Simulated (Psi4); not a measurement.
# CCSD(T)/pcseg-2 (sweep point 10) run of H3O+ (oxonium)

Aim: the vertical singlet–triplet gap of H3O+ (oxonium) at CCSD(T)/pcseg-2 (sweep point 10), from 2 runs. The job is set up through a Python script.

The results are computed with Psi4 1.11.

### Step 1. The system as given

H3O+: 4 atoms, total charge +1, spin state singlet. As SMILES, `[OH3+]`. The coordinates come from a PBE0-D4/def2-TZVP relaxation.

Bond lengths: O1–H2 0.978 Å, O1–H3 0.978 Å, O1–H4 0.978 Å. Angles: H2–O1–H3 113.0°, H2–O1–H4 113.0°, H3–O1–H4 113.0°.

### Step 2. A single-point energy at CCSD(T)/pcseg-2 (sweep point 10)

h3o.py

```python
import psi4

psi4.set_memory(1600000000)
psi4.set_num_threads(1)
psi4.core.set_output_file('psi4.out', False)

geom = psi4.geometry("""
1 1
O      0.181970    -0.056700    -0.052760
H      0.219060     0.918440     0.015140
H     -0.408890    -0.368290    -0.767380
H      0.007860    -0.493450     0.805020
symmetry c1
""")

psi4.set_options({
    'basis': 'pcseg-2',
    'reference': 'rhf',
    'puream': True,
    'scf_type': 'pk',
    'num_frozen_docc': 1,
})

energy_value = psi4.energy('ccsd(t)', molecule=geom)
print(f'total energy {energy_value:.8f} hartree = {energy_value * 27.211386:.5f} eV')
for k, v in sorted(psi4.core.scalar_variables().items()):
    print(f'{k:45s} {v:18.10f}')
```

Command:

```console
python h3o.py
```

psi4.out, shortened:

```text
[...]
  Running in c1 symmetry.
[...]
  Nuclear repulsion =   13.956307360664804
[...]
  Multiplicity = 1
[...]
  Nalpha       = 5
  Nbeta        = 5
[...]
    Number of basis functions: 72
[...]
   @RHF iter   1:   -76.29629836832976    9.66950e-03   4.18824e-03 ADIIS/DIIS
[...]
   @RHF iter   9:   -76.33902186626858   -3.41061e-12   6.45446e-09 DIIS
[...]
    Orbital Energies [Eh]
    ---------------------
    Doubly Occupied:
       1A    -20.991960     2A     -1.797308     3A     -1.134625
       4A     -1.134594     5A     -0.951451
[...]
  @RHF Final Energy:   -76.33902186626858
   => Energetics <=
    Nuclear Repulsion Energy =             13.9563073606648036
    One-Electron Energy =                -128.5707801598989590
    Two-Electron Energy =                  38.2754509329655690
    Total Energy =                        -76.3390218662685811
[...]
 Multipole Moments:
 ------------------------------------------------------------------------------------
     Multipole            Electronic (a.u.)      Nuclear  (a.u.)        Total (a.u.)
 ------------------------------------------------------------------------------------
 L = 1.  Multiply by 2.5417464519 to convert [e a0] to [Debye]
 Dipole X            :         -0.0075344           -0.5737000           -0.5812344
 Dipole Y            :          0.0023749            0.1787591            0.1811340
 Dipole Z            :          0.0021605            0.1663531            0.1685137
 Magnitude           :                                                    0.6316960
[...]
      * MP2 total energy                      =  -76.590158055270493
[...]
      * CCSD total energy                     =  -76.599116146094744
[...]
      * CCSD(T) total energy                  =  -76.605595822463286
```

The script printed:

```text
total energy -76.60559582 hartree = -2084.54444 eV
(T) CORRECTION ENERGY                              -0.0064796764
CC D1 DIAGNOSTIC                                    0.0128273754
CC D2 DIAGNOSTIC                                    0.1202885831
CC NEW D1 DIAGNOSTIC                                0.0128273754
CC T1 DIAGNOSTIC                                    0.0062484678
CCSD CORRELATION ENERGY                            -0.2600942798
CCSD DOUBLES ENERGY                                -0.2600942798
CCSD ITERATIONS                                    11.0000000000
CCSD OPPOSITE-SPIN CORRELATION ENERGY              -0.2066388234
CCSD SAME-SPIN CORRELATION ENERGY                  -0.0534554564
CCSD SINGLES ENERGY                                 0.0000000000
CCSD TOTAL ENERGY                                 -76.5991161461
CCSD(T) CORRELATION ENERGY                         -0.2665739562
CCSD(T) TOTAL ENERGY                              -76.6055958225
CURRENT CORRELATION ENERGY                         -0.2665739562
CURRENT ENERGY                                    -76.6055958225
CURRENT REFERENCE ENERGY                          -76.3390218663
DD SOLVATION ENERGY                                 0.0000000000
HF KINETIC ENERGY                                  76.3452164740
HF POTENTIAL ENERGY                              -152.6842383403
HF TOTAL ENERGY                                   -76.3390218663
HF VIRIAL RATIO                                     1.9999188606
MP2 CORRELATION ENERGY                             -0.2511361890
MP2 DOUBLES ENERGY                                 -0.2511361890
MP2 OPPOSITE-SPIN CORRELATION ENERGY               -0.1921079682
MP2 SAME-SPIN CORRELATION ENERGY                   -0.0590282208
MP2 SINGLES ENERGY                                 -0.0000000000
MP2 TOTAL ENERGY                                  -76.5901580553
NUCLEAR REPULSION ENERGY                           13.9563073607
ONE-ELECTRON ENERGY                              -128.5707801599
PCM POLARIZATION ENERGY                             0.0000000000
PE ENERGY                                           0.0000000000
SCF ITERATION ENERGY                              -76.3390218663
SCF ITERATIONS                                      9.0000000000
SCF TOTAL ENERGY                                  -76.3390218663
TWO-ELECTRON ENERGY                                38.2754509330
```

Run time: 7.8 s. Hardware: 1 thread of Intel Xeon at 2.70GHz, shared host; peak memory 0.51 GiB.

### Step 3. The triplet at the same level

h3o.py

```python
import psi4

psi4.set_memory(1600000000)
psi4.set_num_threads(1)
psi4.set_output_file('h3o.out', False)

molecule = psi4.geometry("""
1 3
O      0.181970    -0.056700    -0.052760
H      0.219060     0.918440     0.015140
H     -0.408890    -0.368290    -0.767380
H      0.007860    -0.493450     0.805020
units angstrom
symmetry c1
""")

psi4.set_options({
    'reference': 'uhf',
    'puream': True,
    'scf_type': 'pk',
    'num_frozen_docc': 1,
    'maxiter': 100,
})

energy_value, wavefunction = psi4.energy("ccsd(t)/pcseg-2", return_wfn=True)
print('E =', round(energy_value, 9))
```

Command:

```console
python h3o.py
```

h3o.out, shortened:

```text
[...]
  Running in c1 symmetry.
[...]
  Nuclear repulsion =   13.956307360664804
[...]
  Multiplicity = 3
[...]
  Nalpha       = 6
  Nbeta        = 4
[...]
    Number of basis functions: 72
[...]
   @UHF iter   1:   -75.89686597417361    4.09102e-01   4.64157e-03 DIIS/ADIIS
[...]
   @UHF iter  12:   -75.96170244129240   -1.87583e-12   2.83741e-09 DIIS
[...]
   @S^2 Observed:                2.004295432E+00
[...]
    Orbital Energies [Eh]
    ---------------------
    Alpha Occupied:
       1A    -21.248222     2A     -2.061522     3A     -1.327738
       4A     -1.327714     5A     -1.285305     6A     -0.476022
    Alpha Virtual:
       7A     -0.155904     8A     -0.155896     9A      0.033620
      10A      0.038072    11A      0.038097    12A      0.071231
      13A      0.209605    14A      0.209613    15A      0.298928
      16A      0.439817    17A      0.439878    18A      0.837342
      19A      0.837343    20A      0.843039    21A      0.844939
      22A      0.972186    23A      1.030171    24A      1.030181
      25A      1.247489    26A      1.269172    27A      1.269193
[...]
  @UHF Final Energy:   -75.96170244129240
   => Energetics <=
    Nuclear Repulsion Energy =             13.9563073606648036
    One-Electron Energy =                -126.4981716689820814
    Two-Electron Energy =                  36.5801618670248700
    Total Energy =                        -75.9617024412924025
  UHF NO Occupations:
  HONO-2 :    4  A 1.9981618
  HONO-1 :    5  A 1.0000000
[...]
 Multipole Moments:
 ------------------------------------------------------------------------------------
     Multipole            Electronic (a.u.)      Nuclear  (a.u.)        Total (a.u.)
 ------------------------------------------------------------------------------------
 L = 1.  Multiply by 2.5417464519 to convert [e a0] to [Debye]
 Dipole X            :          0.5290025           -0.5737000           -0.0446975
 Dipole Y            :         -0.1648850            0.1787591            0.0138741
 Dipole Z            :         -0.1532928            0.1663531            0.0130604
 Magnitude           :                                                    0.0485894
[...]
      * MP2 total energy                      =  -76.171384089653031
[...]
      * CCSD total energy                     =  -76.188392402637263
[...]
      * CCSD(T) total energy                     =  -76.194168862114225
```

The script printed:

```text
E = -76.194168862
```

Wall time 17 s (1 thread of Intel Xeon at 2.70GHz, shared host); peak memory 0.54 GiB.

### Step 4. Summary of results

At CCSD(T)/pcseg-2 (sweep point 10), 1 core orbital frozen:

| quantity | value |
| --- | --- |
| singlet: total energy | -76.60560 Eh |
| singlet: HOMO energy (Hartree–Fock orbitals) | -25.89 eV |
| singlet: LUMO energy (Hartree–Fock orbitals) | -4.38 eV |
| singlet: HOMO–LUMO gap (Hartree–Fock orbitals) | 21.52 eV |
| singlet: correlation energy (1 core orbital frozen) | -266.6 mEh |
| singlet: (T) correction | -6.48 mEh |
| singlet: T1 diagnostic | 0.006 |
| triplet: total energy | -76.19417 Eh |
| triplet: HOMO energy (Hartree–Fock orbitals) (highest over α and β) | -12.95 eV |
| triplet: LUMO energy (Hartree–Fock orbitals) (lowest over α and β) | -11.96 eV |
| triplet: correlation energy (1 core orbital frozen) | -232.5 mEh |
| triplet: (T) correction | -5.78 mEh |
| triplet: ⟨S²⟩ of the reference determinant | 2.004 |
| triplet: T1 diagnostic | 0.015 |
| vertical energy of the triplet above the singlet | 11.195 eV |

In words: At this shape the triplet lies 11.20 eV (258 kcal/mol) above the singlet. The triples (singlet) make up 2.4 % of the correlation energy. The triples (triplet) make up 2.5 % of the correlation energy.
